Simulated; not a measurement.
**A barrier at the coupled-cluster level**

Start structure (SiH5ClO, closed shell), relaxed at PBE0-D4/def2-TZVP:

Si1  (-0.648, -0.038, -0.785)
H2  (0.519, 0.802, -1.134)
H3  (-0.295, -1.459, -0.605)
H4  (-1.434, 0.519, 0.336)
Cl5  (-1.899, 0.036, -2.442)
H6  (1.866, -0.356, 1.254)
O7  (0.944, -0.159, 1.434)
H8  (0.947, 0.656, 1.943)
(Å)

The step: SiH₃Cl ([SiH3][Cl]) + H₂O → SiH₃ClO ([OH][SiH2][Cl]) + H₂; bonds formed: Si1–O7, H2–H6; bonds broken: Si1–H2, H6–O7. Program: an electronic-structure code. Basis: def2-TZVPP and def2-QZVPP. Cores are frozen in the correlated methods. Extrapolation: Hartree–Fock as exp(−7.88 √X), correlation as X^−2.97. Energies below are by CCSD(T) at an estimated basis limit (MP2 extrapolated from triple and quadruple zeta, plus CCSD(T) − MP2 in triple zeta).

Q: What are the electronic barrier and the energy of the step, from the start structure to the end structure? (An estimate is asked for; the value comes from the calculation.)

A: The calculation gives: Barrier 1.797 eV; step energy -0.715 eV (downhill); reverse barrier, their difference, 2.512 eV. Barrier and step energy count from the start structure, the reverse barrier from the end structure.

The saddle point: One imaginary mode of 1327i cm⁻¹.
```csv
pair,start (Å),saddle (Å),end (Å)
Si1–O7,2.73,1.86,1.63
H2–H6,2.98,1.10,0.75
Si1–H2,1.48,1.71,4.41
H6–O7,0.96,1.15,2.64
```

Zero-point energy (harmonic, PBE0-D4): ZPE is 1.362 eV at the start and 1.287 eV at the saddle, so the barrier goes from 1.797 to 1.721 eV.

The T1 diagnostic stays at or below 0.011.

Labels in which every atom is bracketed show which atoms are joined, not bond orders.

For scale, one of the runs: CCSD(T)/def2-TZVPP, 185 basis functions, launched by `dft run in.yaml --threads 2 --pin off --events-out ev --progress --plain --max-ram 4352MiB`. Hardware: 2 CPU threads of an Arm Neoverse V1, shared host. Wall time 39 s; peak host memory 1.8 GiB.
